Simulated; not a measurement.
The input, for the program:

```yaml
crystal:
  periodic: [false, false, false]
  atoms:
    - {symbol: Ti, position_ang: [-0.015433, -0.009008, 1.492464]}
    - {symbol: O, position_ang: [-0.016266, -0.025151, -0.243197]}
    - {symbol: H, position_ang: [0.031698, 0.034159, -1.249267]}
basis:
  gaussian: {orbitals: def2-SVP}
total_charge: 1
magnetization: {spin_polarized: false, initial_magnetization: 2}
correlation: {active_space: {ras: {orbitals: [14, 2, 34], electrons: 31, max_holes: 2, max_particles: 2}, fixed_orbitals: true}}
```

```sh
$ dft run in.yaml --threads 1 --pin off --events-out ev --progress --plain --max-ram 2393MiB
```

(1) One thing in this input was set wrong on purpose, beside settings that are merely unusual. What is the gravest fault, and what does the program do?

## Answers

(1) Electron count of the space is wrong. How the run ends: stopped by an error.
```
531 factors; integrals over basis functions are off by at most 1.3e-3 eV
mean field evaluation 1: about -25116.4113 eV, gradient 7.6e1 eV
mean field evaluation 2: about -25116.4746 eV, gradient 7.6e1 eV
mean field evaluation 4: about -25127.9095 eV, gradient 1.5e1 eV
mean field evaluation 8: about -25129.4529 eV, gradient 1.4e0 eV
mean field evaluation 16: about -25129.5512 eV, gradient 5.1e-1 eV
mean field evaluation 32: about -25129.5611 eV, gradient 3.8e-1 eV
mean field evaluation 64: about -25129.6535 eV, gradient 5.6e-4 eV
mean field evaluation 96: about -25129.6580 eV, gradient 4.8e-1 eV
mean field evaluation 128: about -25129.5524 eV, gradient 1.0e-3 eV
mean field evaluation 160: about -25129.6559 eV, gradient 1.1e-1 eV
mean field evaluation 192: about -25129.6489 eV, gradient 1.2e0 eV
mean field evaluation 224: about -25129.4574 eV, gradient 3.2e0 eV
mean field evaluation 256: about -25129.5366 eV, gradient 1.9e0 eV
mean field evaluation 288: about -25129.5524 eV, gradient 1.7e-4 eV
mean field evaluation 320: about -25119.6682 eV, gradient 3.8e1 eV
mean field evaluation 352: about -25122.6923 eV, gradient 1.4e0 eV
mean field evaluation 384: about -25129.5450 eV, gradient 4.9e-2 eV
mean field -25129.65354617 eV, -923.4977343308 hartree, gradient 1.2e-10 eV, S^2 2.000000; 15 other end points of the search recorded, 0 dependent functions left out
reference -25129.65354617 eV, -923.4977343308 hartree; 16, 14 occupied and 34, 36 virtual orbitals, 531 factors
Error: 31 electrons in 50 orbitals form no window around the highest filled level of the reference
```

Cost: the run behind this (3 atoms in its input) lasted 9 s of wall time on one thread of Arm Neoverse V2. The host was shared, so the time is rough. The program was a development build.
